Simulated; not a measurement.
Geometry (Å), basis def2-TZVPD:
```xyz
5

C      0.00000     0.00000     0.00000
H     -0.71661    -0.27989    -0.80513
H      0.12027     1.10688     0.02158
H     -0.39018    -0.35022     0.98245
H      0.98653    -0.47677    -0.19890
```

Output of a run of the program:

```
WARN dft: RAYON_NUM_THREADS=1 ignored (pool sized by the plan → 1); use --threads N
Functional definition: wB97X
integrals: 0.02 GiB planned
378 factors; their error is unknown
integrals: 0.05 GiB planned
191 factors; integrals over basis functions are off by at most 2.5e-6 eV
mean field: 0.23 GiB planned
mean field evaluation 1: about -1100.1618 eV, gradient 6.2e0 eV
mean field evaluation 2: about -1100.5004 eV, gradient 2.9e0 eV
mean field evaluation 4: about -1100.5899 eV, gradient 4.8e-1 eV
mean field evaluation 8: about -1100.5604 eV, gradient 2.7e-1 eV
mean field evaluation 16: about -1100.5607 eV, gradient 2.9e-4 eV
integrals: 0.06 GiB planned
a density is far from that of the atoms, so the factors are made again for it
550 factors; integrals over basis functions are off by at most 7.9e-4 eV
192 factors; integrals over basis functions are off by at most 2.5e-6 eV
mean field: 0.26 GiB planned
mean field -1100.56068875 eV, -40.4448593249 hartree, gradient 2.1e-5 eV, S^2 0.750783; 0 other end points of the search recorded, 0 dependent functions left out
reference -1100.56069220 eV, -40.4448594514 hartree; 6, 5 occupied and 67, 68 virtual orbitals, 550 factors
Total energy: -1100.56069220 eV, -40.4448594514 hartree
```

Problem. Write an input that produces this run.

Solution. The 6 and 5 occupied orbitals make 11 electrons: the doublet anion CH4⁻. Methane does not bind an extra electron; here only the finite basis holds it, so the energy is not that of a stable anion. Several inputs could match; the one computed here:
Input:
```yaml
crystal:
  periodic: [false, false, false]
  atoms:
    - {symbol: C, position_ang: [0.00000000, -0.00000000, -0.00000000]}
    - {symbol: H, position_ang: [-0.71661146, -0.27989468, -0.80513041]}
    - {symbol: H, position_ang: [0.12026600, 1.10687773, 0.02158179]}
    - {symbol: H, position_ang: [-0.39018309, -0.35021633, 0.98245288]}
    - {symbol: H, position_ang: [0.98652855, -0.47676672, -0.19890426]}
basis:
  gaussian:
    orbitals: def2-TZVPD
hamiltonian:
  xc: {name: wB97X}
total_charge: -1
magnetization: {spin_polarized: true, initial_magnetization: 1}
```
